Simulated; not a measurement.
How the Voigt–Reuss–Hill shear modulus of 1T (CdI2-type) ZrS₂ moves with the method

No measured value is used here.

```
level (code)           value (GPa)  cell (Å³/atom)
---------------------  -----------  --------------
LDA                  28.4           21.09
PBEsol               21.1           22.36
r²SCAN                  ?           23.98
HSE06-D3(BJ)         32.6           21.37
```

### Question
Complete the blanks.

### Answer

- r²SCAN, value (GPa): 19.6

LDA: LDA has no dispersion term either, though it tends to give short spacings of layers, chains or molecules. PBEsol, r²SCAN: the cell comes from a level without a dispersion term, which matters for the spacing of layers, chains or molecules. HSE06-D3(BJ): the dispersion coefficients are held fixed in the derivatives. Each level is taken at its own relaxed cell. Cutoffs differ between the levels. The program's density-functional and Hartree–Fock values are scalar-relativistic unless marked +SOC, with PAW data made under PBE.
